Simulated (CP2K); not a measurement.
# SiNH4 (SMILES [NH][SiH3]) at UMP2/pob-TZVP (ngrids 4)

What is the energy change on altering one bond length of SiNH4 at UMP2/pob-TZVP (ngrids 4)? 

The results are computed with CP2K 2026.2.

**1. The molecule**

SiNH4: 6 atoms, total charge 0, spin state doublet. SMILES: `[NH][SiH3]`. The shape is that of a PBE0-D4/def2-TZVP optimisation.

Bond lengths: N1–Si2 1.753 Å, N1–H3 1.023 Å, Si2–H4 1.491 Å, Si2–H5 1.491 Å, Si2–H6 1.481 Å. Angles: N1–Si2–H4 110.8°, N1–Si2–H5 109.1°, N1–Si2–H6 109.3°, Si2–N1–H3 111.9°, H4–Si2–H5 108.6°, H4–Si2–H6 109.5°, H5–Si2–H6 109.5°.

**2. A single-point energy at UMP2/pob-TZVP (ngrids 4)**

run.inp

```
&GLOBAL
  PROJECT_NAME run
  RUN_TYPE ENERGY
  PRINT_LEVEL MEDIUM
&END GLOBAL

&FORCE_EVAL
  METHOD QS
  &DFT
    BASIS_SET_FILE_NAME BASIS_pob
    POTENTIAL_FILE_NAME POTENTIAL
    CHARGE 0
    MULTIPLICITY 2
    UKS T
    &QS
      METHOD GAPW
      EPS_DEFAULT 1.0E-10
    &END QS
    &MGRID
      CUTOFF 320
      REL_CUTOFF 50
      NGRIDS 4
    &END MGRID
    &POISSON
      PERIODIC NONE
      POISSON_SOLVER WAVELET
    &END POISSON
    &SCF
      SCF_GUESS ATOMIC
      EPS_SCF 5.0E-07
      MAX_SCF 60
      ADDED_MOS 3
      &DIAGONALIZATION
        ALGORITHM STANDARD
      &END DIAGONALIZATION
      &MIXING
        METHOD DIRECT_P_MIXING
        ALPHA 0.4
      &END MIXING
    &END SCF
    &XC
      &XC_FUNCTIONAL NONE
      &END XC_FUNCTIONAL
      &HF
        FRACTION 1
        &SCREENING
          EPS_SCHWARZ 1.0E-09
          SCREEN_ON_INITIAL_P F
        &END SCREENING
        &INTERACTION_POTENTIAL
          POTENTIAL_TYPE COULOMB
        &END INTERACTION_POTENTIAL
        &MEMORY
          MAX_MEMORY 1050
        &END MEMORY
      &END HF
      &WF_CORRELATION
        &MP2
          METHOD DIRECT_CANONICAL
        &END MP2
        MEMORY 900
      &END WF_CORRELATION
    &END XC
    &PRINT
      &MOMENTS
        PERIODIC F
        REFERENCE COM
        MAX_MOMENT 1
      &END MOMENTS
      &MO ON
        ENERGIES T
        OCCUPATION_NUMBERS T
        NDIGITS 6
        &EACH
          QS_SCF 0
        &END EACH
        ADD_LAST NUMERIC
      &END MO
      &HIRSHFELD OFF
      &END HIRSHFELD
    &END PRINT
  &END DFT
  &SUBSYS
    &CELL
      ABC [angstrom] 10.1 10.1 10.1
      PERIODIC NONE
    &END CELL
    &COORD
      N      0.592100    -0.835200     0.909500
      Si    -0.203700     0.347600    -0.110000
      H      0.922800    -1.640700     0.372700
      H     -1.310600    -0.282300    -0.885500
      H      0.789500     0.911800    -1.068900
      H     -0.748100     1.434800     0.736200
    &END COORD
    &TOPOLOGY
      &CENTER_COORDINATES
      &END CENTER_COORDINATES
    &END TOPOLOGY
    &KIND N
      BASIS_SET pob-TZVP
      POTENTIAL ALL
    &END KIND
    &KIND Si
      BASIS_SET pob-TZVP
      POTENTIAL ALL
    &END KIND
    &KIND H
      BASIS_SET pob-TZVP
      POTENTIAL ALL
    &END KIND
  &END SUBSYS
&END FORCE_EVAL
```

The run is started by

```sh
$ OMP_NUM_THREADS=1 cp2k.psmp -i run.inp > run.out 2>&1
```

The log of the run:

```text
CP2K| version string:                                       CP2K version 2026.2
[...]
 GLOBAL| Method name                                                        CP2K
[...]
 GLOBAL| Run type                                                         ENERGY
[...]
 DFT| Spin unrestricted (spin-polarized) Kohn-Sham calculation               UKS
 DFT| Multiplicity                                                             2
[...]
 DFT| Charge                                                                   0
[...]
 QS| Method:                                                                GAPW
[...]
 QS| Density cutoff [a.u.]:                                                160.0
[...]
 QS| Relative density cutoff [a.u.]:                                        25.0
[...]
                             - Atoms:                                          6
[...]
                             - Spherical basis functions:                     64
[...]
 Number of electrons:                                                         13
[...]
     1 P_Mix/Diag. 0.40E+00    3.7     1.02513008      -345.5377958026 -3.46E+02
[...]
    23 DIIS/Diag.  0.67E-06    0.9     0.00000031      -345.6666554726 -5.51E-12
  *** SCF run converged in    23 steps ***
[...]
  Overlap energy of the core charge distribution:               0.00000023835544
  Self energy of the core charge distribution:               -179.10187982338971
  Core Hamiltonian energy:                                   -167.45801966185360
  Hartree energy:                                              53.85150213133816
  Exchange-correlation energy:                                  0.00000000000000
  Hartree-Fock Exchange energy:                               -28.42154309541748
[...]
  Ideal and single determinant S**2 :                    0.750000       0.758671
[...]
                     Mulliken Population Analysis
 #  Atom  Element  Kind  Atomic population (alpha,beta) Net charge  Spin moment
       1     N        1         4.415485     3.323685    -0.739170     1.091800
       2     Si       2         6.346092     6.412426     1.241482    -0.066334
       3     H        3         0.362738     0.442556     0.194706    -0.079818
       4     H        3         0.629936     0.605448    -0.235383     0.024488
       5     H        3         0.633873     0.601843    -0.235716     0.032031
       6     H        3         0.611876     0.614043    -0.225919    -0.002167
 # Total charge and spin       13.000000    12.000000     0.000000     1.000000
[...]
  Dipole moment [Debye]
    X= -0.2421271E-01 Y= -0.4751940E+00 Z= -0.1367738E+01  Total=      1.4481379
[...]
 ENERGY| Total FORCE_EVAL ( QS ) energy [hartree]           -346.009875727716633
[...]
```

Run time: 30 s. Hardware: 1 thread of Arm Neoverse V1, shared host; peak memory 0.72 GiB.

**3. The distorted shape, same level**

gas.inp

```
&GLOBAL
 PROJECT_NAME gas
 RUN_TYPE ENERGY
 PRINT_LEVEL MEDIUM
&END GLOBAL

&FORCE_EVAL
 METHOD QUICKSTEP
 &DFT
  BASIS_SET_FILE_NAME BASIS_pob
  POTENTIAL_FILE_NAME POTENTIAL
  MULTIPLICITY 2
  SPIN_POLARIZED T
  &QS
   METHOD GAPW
   EPS_DEFAULT 1.0E-10
  &END QS
  &MGRID
   CUTOFF 320
   REL_CUTOFF 50
   NGRIDS 4
  &END MGRID
  &POISSON
   PERIODIC NONE
   POISSON_SOLVER WAVELET
  &END POISSON
  &SCF
   SCF_GUESS ATOMIC
   EPS_SCF 5.0E-07
   MAX_SCF 60
   ADDED_MOS 3
   &DIAGONALIZATION
    ALGORITHM STANDARD
   &END DIAGONALIZATION
   &MIXING
    METHOD DIRECT_P_MIXING
    ALPHA 0.4
   &END MIXING
  &END SCF
  &XC
   &XC_FUNCTIONAL NONE
   &END XC_FUNCTIONAL
   &HF
    FRACTION 1
    &SCREENING
     EPS_SCHWARZ 1.0E-09
    &END SCREENING
    &MEMORY
     MAX_MEMORY 1050
    &END MEMORY
   &END HF
   &WF_CORRELATION
    &MP2
     METHOD DIRECT_CANONICAL
    &END MP2
    MEMORY 900
   &END WF_CORRELATION
  &END XC
  &PRINT
   &MOMENTS
    PERIODIC F
    REFERENCE COM
    MAX_MOMENT 1
   &END MOMENTS
   &MO ON
    ENERGIES T
    OCCUPATION_NUMBERS T
    NDIGITS 6
    &EACH
     QS_SCF 0
    &END EACH
    ADD_LAST NUMERIC
   &END MO
   &HIRSHFELD OFF
   &END HIRSHFELD
  &END PRINT
 &END DFT
 &SUBSYS
  &CELL
   ABC 10.3 10.3 10.3
   PERIODIC NONE
  &END CELL
  &COORD
   N      0.751237    -1.071726     1.113371
   Si    -0.203700     0.347600    -0.110000
   H      1.081937    -1.877226     0.576571
   H     -1.310600    -0.282300    -0.885500
   H      0.789500     0.911800    -1.068900
   H     -0.748100     1.434800     0.736200
  &END COORD
  &TOPOLOGY
   &CENTER_COORDINATES
   &END CENTER_COORDINATES
  &END TOPOLOGY
  &KIND N
   BASIS_SET pob-TZVP
   POTENTIAL ALL
  &END KIND
  &KIND Si
   BASIS_SET pob-TZVP
   POTENTIAL ALL
  &END KIND
  &KIND H
   BASIS_SET pob-TZVP
   POTENTIAL ALL
  &END KIND
 &END SUBSYS
&END FORCE_EVAL
```

The run is started by

```sh
$ OMP_NUM_THREADS=1 cp2k.psmp -i gas.inp -o gas.out
```

The log of the run:

```text
CP2K| version string:                                       CP2K version 2026.2
[...]
 GLOBAL| Method name                                                        CP2K
[...]
 GLOBAL| Run type                                                         ENERGY
[...]
 DFT| Spin unrestricted (spin-polarized) Kohn-Sham calculation               UKS
 DFT| Multiplicity                                                             2
[...]
 DFT| Charge                                                                   0
[...]
 QS| Method:                                                                GAPW
[...]
 QS| Density cutoff [a.u.]:                                                160.0
[...]
 QS| Relative density cutoff [a.u.]:                                        25.0
[...]
                             - Atoms:                                          6
[...]
                             - Spherical basis functions:                     64
[...]
 Number of electrons:                                                         13
[...]
     1 P_Mix/Diag. 0.40E+00    3.6     0.98866249      -345.2329821795 -3.45E+02
[...]
    24 DIIS/Diag.  0.91E-06    0.9     0.00000046      -345.6319469406 -7.11E-12
  *** SCF run converged in    24 steps ***
[...]
  Overlap energy of the core charge distribution:               0.00000022898149
  Self energy of the core charge distribution:               -179.10187982338971
  Core Hamiltonian energy:                                   -167.74279404533513
  Hartree energy:                                              54.13344058284608
  Exchange-correlation energy:                                  0.00000000000000
  Hartree-Fock Exchange energy:                               -28.31575809683683
[...]
  Ideal and single determinant S**2 :                    0.750000       0.772238
[...]
                     Mulliken Population Analysis
 #  Atom  Element  Kind  Atomic population (alpha,beta) Net charge  Spin moment
       1     N        1         4.412755     3.229443    -0.642198     1.183312
       2     Si       2         6.392624     6.504008     1.103368    -0.111384
       3     H        3         0.371591     0.457826     0.170584    -0.086235
       4     H        3         0.609916     0.603739    -0.213655     0.006177
       5     H        3         0.611972     0.602770    -0.214742     0.009201
       6     H        3         0.601143     0.602214    -0.203357    -0.001072
 # Total charge and spin       13.000000    12.000000    -0.000000     1.000000
[...]
  Dipole moment [Debye]
    X= -0.4480660E+00 Y=  0.1839566E+00 Z= -0.1825278E+01  Total=      1.8884498
[...]
 ENERGY| Total FORCE_EVAL ( QS ) energy [hartree]           -345.979795283387261
[...]
```

Wall time 30 s (1 thread of Arm Neoverse V1, shared host); peak memory 0.72 GiB.

**4. Outcome**

At UMP2/pob-TZVP (ngrids 4):

| quantity | value |
| --- | --- |
| first shape: total energy | -346.00988 Eh |
| first shape: dipole moment (of the density that the program reports) | 1.45 D |
| first shape: HOMO energy (Hartree–Fock orbitals) (highest over α and β) | -11.46 eV |
| first shape: LUMO energy (Hartree–Fock orbitals) (lowest over α and β) | 2.02 eV |
| first shape: correlation energy | -343.2 mEh |
| first shape: ⟨S²⟩ of the reference determinant | 0.759 |
| distorted shape: total energy | -345.97980 Eh |
| distorted shape: dipole moment (of the density that the program reports) | 1.89 D |
| distorted shape: HOMO energy (Hartree–Fock orbitals) (highest over α and β) | -10.45 eV |
| distorted shape: LUMO energy (Hartree–Fock orbitals) (lowest over α and β) | 2.79 eV |
| distorted shape: correlation energy | -347.8 mEh |
| distorted shape: ⟨S²⟩ of the reference determinant | 0.772 |
| energy change with the N1–Si2 bond stretched from 1.753 to 2.103 Å | 0.819 eV |

With the N1–Si2 bond stretched from 1.753 to 2.103 Å the energy rises by 0.82 eV (18.9 kcal/mol). The first shape isn't relaxed at this level, so the change isn't measured from a minimum.
